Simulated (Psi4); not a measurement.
**MP2/6-31G(d) (density fitting, density fitting for correlation, spherical functions, sweep point 5) run of NF3 (SMILES FN(F)F)**

Aim: the vertical electron affinity of NF3 at MP2/6-31G* (density fitting, density fitting for correlation, spherical functions, sweep point 5), from 2 runs. The job is set up through a Python script.

Program for the calculation: Psi4 1.11.

4 further runs of the same task are left out: 4 set aside as unsound or not needed.

### 1 The system as given

The species is NF3 (4 atoms), meant as a singlet with charge 0. SMILES: `FN(F)F`. The shape is that of a PBE0-D4/def2-TZVP optimisation.

Bond lengths: F1–N2 1.360 Å, N2–F3 1.360 Å, N2–F4 1.360 Å. Angles: F1–N2–F3 102.1°, F1–N2–F4 102.1°, F3–N2–F4 102.1°.

### 2 The energy at MP2/6-31G(d) (density fitting, density fitting for correlation, spherical functions, sweep point 5)

Input file run.py:

```python
import psi4

psi4.set_memory(1600000000)
psi4.set_num_threads(1)
psi4.core.set_output_file('f3n.out', False)

mol = psi4.geometry("""
0 1
F      1.16031074     0.00064251     2.01620549
N      0.66786701    -0.14012319    -0.50313958
F     -1.20239494    -1.90199045    -0.59004809
F     -0.62578281     2.04149003    -0.92301783
units au
symmetry c1
""")

options = {'basis': '6-31G*', 'puream': True, 'scf_type': 'df', 'num_frozen_docc': 4, 'd_convergence': 1e-06, 'e_convergence': 1e-06}
psi4.set_options(options)

energy_value, wavefunction = psi4.energy('mp2', return_wfn=True)
print('E =', round(energy_value, 9))
```

Started as:

```
$ python run.py
```

f3n.out:

```text
[...]
  Running in c1 symmetry.
[...]
  Nuclear repulsion =  134.276059561418833
[...]
  Multiplicity = 1
[...]
  Nalpha       = 17
  Nbeta        = 17
[...]
    Number of basis functions: 56
[...]
   @DF-RHF iter   1:  -352.38042230066605   -5.77687e-01   1.07384e-02 ADIIS/DIIS
[...]
   @DF-RHF iter   8:  -352.53194938120606   -5.54846e-08   9.25938e-07 DIIS
[...]
    Orbital Energies [Eh]
    ---------------------
    Doubly Occupied:
       1A    -26.384135     2A    -26.384133     3A    -26.384127
       4A    -15.906855     5A     -1.794868     6A     -1.651829
       7A     -1.651820     8A     -1.111032     9A     -0.847906
      10A     -0.847904    11A     -0.841263    12A     -0.733824
      13A     -0.733821    14A     -0.674500    15A     -0.674496
      16A     -0.672560    17A     -0.547061
[...]
  @DF-RHF Final Energy:  -352.53194938120606
   => Energetics <=
    Nuclear Repulsion Energy =            134.2760595614188333
    One-Electron Energy =                -757.9317714491127163
    Two-Electron Energy =                 271.1237625064878216
    Total Energy =                       -352.5319493812060614
[...]
 Multipole Moments:
 ------------------------------------------------------------------------------------
     Multipole            Electronic (a.u.)      Nuclear  (a.u.)        Total (a.u.)
 ------------------------------------------------------------------------------------
 L = 1.  Multiply by 2.5417464519 to convert [e a0] to [Debye]
 Dipole X            :         -0.1652486            0.2619290            0.0966804
 Dipole Y            :          0.0347174           -0.0549564           -0.0202390
 Dipole Z            :          0.1245021           -0.1973249           -0.0728229
 Magnitude           :                                                    0.1227187
[...]
```

The script printed:

```text
E = -353.215191997
```

Run time: 2.6 s. Hardware: 1 thread of Intel Xeon at 2.70GHz, shared host; peak memory 0.2 GiB.

### 3 The doublet anion

Input file run.py:

```python
import psi4

psi4.set_memory('1600 MB')
psi4.set_num_threads(1)
psi4.core.set_output_file('f3n.out', False)

m = psi4.geometry("""
-1 2
F      1.16031074     0.00064251     2.01620549
N      0.66786701    -0.14012319    -0.50313958
F     -1.20239494    -1.90199045    -0.59004809
F     -0.62578281     2.04149003    -0.92301783
units bohr
symmetry c1
""")

psi4.set_options({
    'reference': 'uhf',
    'puream': True,
    'scf_type': 'df',
    'num_frozen_docc': 4,
    'd_convergence': 1e-06,
    'e_convergence': 1e-06,
    'maxiter': 100,
})

energy_value, wavefunction = psi4.energy("mp2/6-31G*", molecule=m, return_wfn=True)
print('E =', round(energy_value, 9))
```

Started as:

```
$ python run.py
```

f3n.out:

```text
[...]
  Running in c1 symmetry.
[...]
  Nuclear repulsion =  134.276059561418833
[...]
  Multiplicity = 2
[...]
  Nalpha       = 18
  Nbeta        = 17
[...]
    Number of basis functions: 56
[...]
   @DF-UHF iter   1:  -352.26981634980109   -4.67081e-01   8.02455e-03 DIIS/ADIIS
[...]
   @DF-UHF iter  24:  -352.34903941870408   -1.35354e-07   5.40934e-07 DIIS
[...]
   @S^2 Observed:                7.676374472E-01
[...]
    Orbital Energies [Eh]
    ---------------------
    Alpha Occupied:
       1A    -26.037276     2A    -26.037271     3A    -25.934317
       4A    -15.433972     5A     -1.442453     6A     -1.318310
       7A     -1.299349     8A     -0.776334     9A     -0.558896
      10A     -0.501300    11A     -0.487667    12A     -0.405795
      13A     -0.404595    14A     -0.350257    15A     -0.321262
      16A     -0.300613    17A     -0.197086    18A      0.094733
    Alpha Virtual:
      19A      0.617606    20A      0.626433    21A      1.085795
      22A      1.137176    23A      1.178603    24A      1.305061
      25A      1.644051    26A      1.661997    27A      1.700649
[...]
  @DF-UHF Final Energy:  -352.34903941870408
   => Energetics <=
    Nuclear Repulsion Energy =            134.2760595614188333
    One-Electron Energy =                -770.2332053606038471
    Two-Electron Energy =                 283.6081063804809332
    Total Energy =                       -352.3490394187040806
  UHF NO Occupations:
  HONO-2 :   16  A 1.9990273
  HONO-1 :   17  A 1.9937337
[...]
 Multipole Moments:
 ------------------------------------------------------------------------------------
     Multipole            Electronic (a.u.)      Nuclear  (a.u.)        Total (a.u.)
 ------------------------------------------------------------------------------------
 L = 1.  Multiply by 2.5417464519 to convert [e a0] to [Debye]
 Dipole X            :         -0.2562560            0.2619290            0.0056729
 Dipole Y            :          0.3763166           -0.0549564            0.3213602
 Dipole Z            :          0.4169881           -0.1973249            0.2196632
 Magnitude           :                                                    0.3893026
[...]
```

The script printed:

```text
E = -353.020448723
```

It took 3.3 s on 1 thread of Intel Xeon at 2.70GHz, shared host; peak memory 0.2 GiB.

### 4 What came out

Level: MP2/6-31G* (density fitting, density fitting for correlation, spherical functions, sweep point 5), 4 core orbitals frozen.

| quantity | value |
| --- | --- |
| singlet NF3: total energy | -353.21519 Eh |
| singlet NF3: HOMO energy (Hartree–Fock orbitals) | -14.89 eV |
| singlet NF3: LUMO energy (Hartree–Fock orbitals) | 7.14 eV |
| singlet NF3: HOMO–LUMO gap (Hartree–Fock orbitals) | 22.03 eV |
| singlet NF3: correlation energy (4 core orbitals frozen) | -683.2 mEh |
| doublet anion: total energy | -353.02045 Eh |
| doublet anion: HOMO energy (Hartree–Fock orbitals) (highest over α and β) | 2.58 eV |
| doublet anion: LUMO energy (Hartree–Fock orbitals) (lowest over α and β) | 16.81 eV |
| doublet anion: correlation energy (4 core orbitals frozen) | -671.4 mEh |
| doublet anion: ⟨S²⟩ of the reference determinant | 0.768 |
| vertical electron affinity (to the doublet anion) | -5.299 eV |

In words: The anion lies 5.30 eV (511 kJ/mol) above the neutral: the electron isn't bound at this level, and such a value depends on the basis. Without diffuse functions anions come out too high. The HOMO (doublet anion) lies at positive energy, 2.58 eV: the electron is unbound at this level or held by a compact basis; values depend on the basis.
